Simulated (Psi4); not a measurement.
# H2SO2 (SMILES O=[SH2]=O) at wB97M-V/def2-QZVP (density fitting, sweep point 5)

What is the vertical singlet–triplet gap of H2SO2 at wB97M-V/def2-QZVP (density fitting, sweep point 5)? 

The calculation is run with Psi4 1.11.

### Step 1. The structure to begin with

The species is H2SO2 (5 atoms), meant as a singlet with charge 0. As SMILES, `O=[SH2]=O`. The coordinates come from a GFN2-xTB relaxation.

Bond lengths: O1–S2 1.425 Å, S2–O3 1.425 Å, S2–H4 1.399 Å, S2–H5 1.399 Å. Angles: O1–S2–O3 121.4°, O1–S2–H4 107.9°, O1–S2–H5 107.9°, O3–S2–H4 107.9°, O3–S2–H5 107.9°, H4–S2–H5 102.1°.

### Step 2. The energy at wB97M-V/def2-QZVP (density fitting, sweep point 5)

File h2o2s.py:

```python
import psi4

psi4.set_memory('1600 MB')
psi4.set_num_threads(1)
psi4.set_output_file('run.log', False)

m = psi4.geometry("""
0 1
O     -0.986390     0.275820     1.043450
S      0.013430    -0.014140     0.070290
O      1.269430    -0.576280     0.440760
H     -0.558620    -0.842170    -0.901330
H      0.262150     1.156770    -0.653170
symmetry c1
""")

psi4.set_options({
    'basis': 'def2-QZVP',
    'puream': True,
    'scf_type': 'df',
    'dft_radial_points': 99,
    'dft_spherical_points': 590,
})

E = psi4.energy("wb97m-v", molecule=m)
print('E =', round(E, 9))
for k, v in sorted(psi4.core.scalar_variables().items()):
    print(f'{k:45s} {v:18.10f}')
```

Launch:

```bash
$ python h2o2s.py
```

run.log:

```text
[...]
  Running in c1 symmetry.
[...]
  Nuclear repulsion =  128.453435721943805
[...]
  Multiplicity = 1
[...]
  Nalpha       = 17
  Nbeta        = 17
[...]
    Number of basis functions: 244
[...]
   @DF-RKS iter   1:  -549.54094690361842    4.61116e-01   3.58015e-03 DIIS/ADIIS
[...]
   @DF-RKS iter   8:  -549.82326142173588   -1.28568e-07   2.70682e-07 DIIS
[...]
    Orbital Energies [Eh]
    ---------------------
    Doubly Occupied:
       1A    -89.391756     2A    -19.349548     3A    -19.349533
       4A     -8.297864     5A     -6.207449     6A     -6.206693
       7A     -6.205425     8A     -1.268067     9A     -1.165416
      10A     -0.827639    11A     -0.676945    12A     -0.624225
      13A     -0.581632    14A     -0.474337    15A     -0.467588
      16A     -0.448139    17A     -0.429419
[...]
  @DF-RKS Final Energy:  -549.82326142173588
   => Energetics <=
    Nuclear Repulsion Energy =            128.4534357219438050
    One-Electron Energy =               -1012.0781270142128960
    Two-Electron Energy =                 366.4962400983101247
    DFT Exchange-Correlation Energy =     -32.8339872261166548
    Empirical Dispersion Energy =           0.0000000000000000
    VV10 Nonlocal Energy =                  0.1391769983396378
    Total Energy =                       -549.8232614217358787
[...]
 Multipole Moments:
 ------------------------------------------------------------------------------------
     Multipole            Electronic (a.u.)      Nuclear  (a.u.)        Total (a.u.)
 ------------------------------------------------------------------------------------
 L = 1.  Multiply by 2.5417464519 to convert [e a0] to [Debye]
 Dipole X            :          0.1692162           -0.4111230           -0.2419069
 Dipole Y            :         -0.1791241            0.4362153            0.2570912
 Dipole Z            :          0.8868916           -2.1556109           -1.2687192
 Magnitude           :                                                    1.3169143
[...]
```

Standard output:

```text
E = -549.823261422
CURRENT ENERGY                                   -549.8232614217
CURRENT REFERENCE ENERGY                         -549.8232614217
DD SOLVATION ENERGY                                 0.0000000000
DFT FUNCTIONAL TOTAL ENERGY                      -549.8232614217
DFT TOTAL ENERGY                                 -549.8232614217
DFT VV10 ENERGY                                     0.1391769983
DFT XC ENERGY                                     -32.8339872261
GRID ELECTRONS ALPHA                               17.0000000756
GRID ELECTRONS BETA                                17.0000000756
GRID ELECTRONS TOTAL                               34.0000001512
NUCLEAR REPULSION ENERGY                          128.4534357219
ONE-ELECTRON ENERGY                             -1012.0781270142
PCM POLARIZATION ENERGY                             0.0000000000
PE ENERGY                                           0.0000000000
SCF ITERATION ENERGY                             -549.8232614217
SCF ITERATIONS                                      8.0000000000
SCF TOTAL ENERGY                                 -549.8232614217
TWO-ELECTRON ENERGY                               366.4962400983
XC GRID RADIAL POINTS                              99.0000000000
XC GRID SPHERICAL POINTS                          590.0000000000
XC GRID TOTAL POINTS                           280160.0000000000
```

It took 2.9 min on 1 thread of Intel Xeon Platinum 8375C at 2.90GHz (Ice Lake), shared host; peak memory 1.3 GiB.

### Step 3. The triplet

File calc.py:

```python
import psi4

psi4.set_memory(1600000000)
psi4.set_num_threads(1)
psi4.core.set_output_file('output.dat', False)

molecule = psi4.geometry("""
0 3
O     -0.986390     0.275820     1.043450
S      0.013430    -0.014140     0.070290
O      1.269430    -0.576280     0.440760
H     -0.558620    -0.842170    -0.901330
H      0.262150     1.156770    -0.653170
symmetry c1
""")

psi4.set_options({
    'basis': 'def2-QZVP',
    'reference': 'uks',
    'puream': True,
    'scf_type': 'df',
    'dft_radial_points': 99,
    'dft_spherical_points': 590,
    'maxiter': 150,
})

energy_value = psi4.energy("wb97m-v", molecule=molecule)
print(f'wb97m-v energy: {energy_value:.10f} Eh')
for k, v in sorted(psi4.core.scalar_variables().items()):
    print(f'{k:45s} {v:18.10f}')
```

Launch:

```bash
$ python calc.py
```

output.dat:

```text
[...]
  Running in c1 symmetry.
[...]
  Nuclear repulsion =  128.453435721943805
[...]
  Multiplicity = 3
[...]
  Nalpha       = 18
  Nbeta        = 16
[...]
    Number of basis functions: 244
[...]
   @DF-UKS iter   1:  -549.28416955565740    7.17894e-01   3.35327e-03 DIIS/ADIIS
[...]
   @DF-UKS iter  18:  -549.57418805217321   -4.89204e-07   3.96344e-07 DIIS
[...]
   @S^2 Observed:                2.009808572E+00
[...]
    Orbital Energies [Eh]
    ---------------------
    Alpha Occupied:
       1A    -89.387805     2A    -19.427959     3A    -19.427937
       4A     -8.306039     5A     -6.215667     6A     -6.212982
       7A     -6.212541     8A     -1.329271     9A     -1.233124
      10A     -0.875196    11A     -0.729933    12A     -0.681691
      13A     -0.642483    14A     -0.546984    15A     -0.537244
      16A     -0.512982    17A     -0.499731    18A     -0.188608
    Alpha Virtual:
      19A      0.051868    20A      0.061798    21A      0.083463
      22A      0.168179    23A      0.171014    24A      0.220378
      25A      0.222664    26A      0.246432    27A      0.272053
[...]
  @DF-UKS Final Energy:  -549.57418805217321
   => Energetics <=
    Nuclear Repulsion Energy =            128.4534357219438050
    One-Electron Energy =               -1010.5986157639105159
    Two-Electron Energy =                 365.2095091293567748
    DFT Exchange-Correlation Energy =     -32.7772536344863710
    Empirical Dispersion Energy =           0.0000000000000000
    VV10 Nonlocal Energy =                  0.1387364949230087
    Total Energy =                       -549.5741880521732128
[...]
 Multipole Moments:
 ------------------------------------------------------------------------------------
     Multipole            Electronic (a.u.)      Nuclear  (a.u.)        Total (a.u.)
 ------------------------------------------------------------------------------------
 L = 1.  Multiply by 2.5417464519 to convert [e a0] to [Debye]
 Dipole X            :          0.3368997           -0.4111230           -0.0742233
 Dipole Y            :         -0.3553669            0.4362153            0.0808484
 Dipole Z            :          1.7632148           -2.1556109           -0.3923960
 Magnitude           :                                                    0.4074558
[...]
```

Standard output:

```text
wb97m-v energy: -549.5741880522 Eh
CURRENT ENERGY                                   -549.5741880522
CURRENT REFERENCE ENERGY                         -549.5741880522
DD SOLVATION ENERGY                                 0.0000000000
DFT FUNCTIONAL TOTAL ENERGY                      -549.5741880522
DFT TOTAL ENERGY                                 -549.5741880522
DFT VV10 ENERGY                                     0.1387364949
DFT XC ENERGY                                     -32.7772536345
GRID ELECTRONS ALPHA                               17.9999999966
GRID ELECTRONS BETA                                16.0000000522
GRID ELECTRONS TOTAL                               34.0000000487
NUCLEAR REPULSION ENERGY                          128.4534357219
ONE-ELECTRON ENERGY                             -1010.5986157639
PCM POLARIZATION ENERGY                             0.0000000000
PE ENERGY                                           0.0000000000
SCF ITERATION ENERGY                             -549.5741880522
SCF ITERATIONS                                     18.0000000000
SCF TOTAL ENERGY                                 -549.5741880522
TWO-ELECTRON ENERGY                               365.2095091294
XC GRID RADIAL POINTS                              99.0000000000
XC GRID SPHERICAL POINTS                          590.0000000000
XC GRID TOTAL POINTS                           280160.0000000000
```

Wall time 7.4 min (1 thread of Intel Xeon Platinum 8375C at 2.90GHz (Ice Lake), shared host); peak memory 1.4 GiB.

### Step 4. Results

Level: wB97M-V/def2-QZVP (density fitting, sweep point 5).

| quantity | value |
| --- | --- |
| singlet: total energy | -549.82326 Eh |
| singlet: dipole moment | 3.35 D |
| singlet: HOMO energy | -11.69 eV |
| singlet: LUMO energy | 0.89 eV |
| singlet: HOMO–LUMO gap | 12.58 eV |
| triplet: total energy | -549.57419 Eh |
| triplet: dipole moment | 1.04 D |
| triplet: HOMO energy (highest over α and β) | -5.13 eV |
| triplet: ⟨S²⟩ | 2.010 |
| vertical energy of the triplet above the singlet | 6.778 eV |

In words: At this shape the triplet lies 6.78 eV (156 kcal/mol) above the singlet.
